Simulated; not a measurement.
# Smallest direct gap on the k points sampled of rock-salt KBr at several levels of theory

No measured gap is used here.

Put these levels in order of the smallest direct gap on the k points sampled that they give for rock-salt KBr, smallest first: G0W0@PBE, Hartree–Fock, LDA+SOC, PBEsol+SOC.

LDA+SOC (3.87 eV), PBEsol+SOC (4.12 eV), G0W0@PBE (7.12 eV), Hartree–Fock (12.09 eV)

Computed values are for a static lattice. Spin–orbit coupling is included only where a level's name says +SOC; with heavier elements it mostly lowers gaps and can invert bands.  Values are at the measured cell. Cutoffs and k meshes differ between the levels. The program's density-functional and Hartree–Fock values are scalar-relativistic unless marked +SOC, with PAW data made under PBE.
